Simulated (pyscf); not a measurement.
Optimised with ωB97X-D3(BJ)/def2-SVP in PySCF. MP2 and CC: frozen core, UHF for open shells. ΔMP2 is the change of the MP2 total energy from the triple- to the quadruple-zeta basis.

Problem. PBE/def2-TZVP puts the barrier of GeH₂ [singlet] + HCl + HCl → Cl–GeH₃ + HCl (multi-bond step; singlet surface; Cl–H, Cl–H broken, Cl–Ge, Ge–H, Cl–H formed) at -97.0 kJ/mol and the reaction energy at -232.4 kJ/mol, from the separated reactants. What do r²SCAN/def2-TZVP, B3LYP-D3(BJ)/def2-TZVP, CCSD(T)/def2-TZVPP + ΔMP2(QZVPP) give on the same structures?

Solution. r²SCAN: ΔE‡ = -97.5 kJ/mol, ΔE = -255.4 kJ/mol; B3LYP-D3(BJ): ΔE‡ = -68.9 kJ/mol, ΔE = -228.7 kJ/mol; CCSD(T): ΔE‡ = -41.3 kJ/mol, ΔE = -238.6 kJ/mol. PBE's barrier matches one of them and lies within 55.7 kJ/mol of the others. Its reaction energy lies among theirs. On the reactant side the descent ends in an adduct with a Cl–Ge contact, 73.9 kJ/mol under the separated species and 7.9 kJ/mol under the saddle at ωB97X-D3(BJ)/def2-TZVP. At all four levels the saddle geometry lies under the separated reactants, which points to a path from their complex (located at ωB97X-D3(BJ) alone). These values are single points on the ωB97X-D3(BJ) saddle; each level's own saddle may lie elsewhere. What is counted as formed (Cl–Ge) is already present as a longer contact in the reactant adduct; forming that adduct is a step of its own. At ωB97X-D3(BJ)/def2-TZVP the barrier from the zero used here is -65.9 kJ/mol. One saddle was located; it need not be the lowest between these sides. The CCSD(T) − MP2 part came from the unnamed code, without density fitting, on the same reference. The frozen core leaves the outer d or s,p core shells of the metals and heavy elements correlated in the MP2 and CC values, and def2-TZVPP describes them poorly, which can shift differences by a few kcal/mol. Elements up to Kr have no core potential and no relativistic terms here.
